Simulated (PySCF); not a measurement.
Gas-phase XPS of `C[P+]1(C)CC1`, computed

Compound: C4H10P (charge +1).
Numbering: `[CH3:1][P+:2]1([CH3:3])[CH2:4][CH2:5]1`

Method: delta-SCF UKS SCAN, pcX-2 on the ionised atom, pcseg-1 elsewhere, spin-free X2C in PySCF. Binding energies are ΔSCF values: E(core-ionised, relaxed orbitals) − E(ground state) at a fixed geometry, referred to the vacuum level.

Question: What binding energy does each computed site have?

Answer: 
| atom(s) | bonded to | level | binding energy (eV) | 2p1/2 (eV) | above the level's lowest (eV) | count |
| --- | --- | --- | --- | --- | --- | --- |
| P2 | 4 C | P 2p3/2 | 143.15 | 144.03 | 0.00 | 1 |
| C4/C5 | C, 2 H and P | C 1s | 295.95 | – | 0.00 | 2 |
| C1/C3 | 3 H and P | C 1s | 296.14 | – | +0.19 | 2 |
| P2 | 4 C | P 1s | 2156.79 | – | 0.00 | 1 |

The 2 C 1s values lie within 0.19 eV of each other; Gaussian lines of 0.5 eV full width would blend them into one maximum.

Question: Which photon wavelength matches the C 1s of C4/C5 threshold?

Answer: λ = hc/E = 12398.42 eV Å / 295.95 eV = 41.894 Å.

The first atom of each set that the bonding makes equivalent was ionised and stands for the set. Spin–orbit and ligand-field terms were added within each 2p shell after the spin-free SCF. 2p1/2 minus 2p3/2 (ligand field included): P 0.89 eV. The species carries charge +1, so core ionisation leaves charge +2. Isolated species at its GFN2-xTB geometry, gas phase.

Cost: about 2 min of CPU time on one thread; the machine was shared, so the figure is rough.
